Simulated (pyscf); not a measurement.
`[CH3][CH3]` + `[CH2][ZnH]` [doublet] → `[CH3][CH2][ZnH]` + `[CH3]` [doublet], a substitution at C (doublet surface; C–C broken, C–C formed). Single points on ωB97X-D3(BJ)/def2-SVP structures (PySCF, gas phase). Energies in eV from the separated reactants.

Small-basis levels: PySCF, no dispersion term, spherical d functions. Open shells are spin-unrestricted. 

Quick HF/3-21G single points give ΔE‡ = 2.84 eV and ΔE = +0.35 eV. What does ωB97M-D3(BJ)/def2-TZVP give, and how far is the quick result from it?

ωB97M-D3(BJ)/def2-TZVP gives ΔE‡ = 2.40 eV and ΔE = +0.38 eV. HF/3-21G lies 0.44 eV over it in the barrier and 0.03 eV under it in the reaction energy, so on this step it does not hold to within 0.13 eV. ωB97M-D3(BJ)/def2-TZVP has limits of its own. •H₂C–ZnH lies 1.08 eV over its isomer [H₃C–Zn]• (electronic energy, ωB97M-D3(BJ)/def2-TZVP). This is the saddle that the search found; another between the same sides may lie lower. The angle at the attacked C is 177°. In the def2 sets elements up to Kr have no core potential.
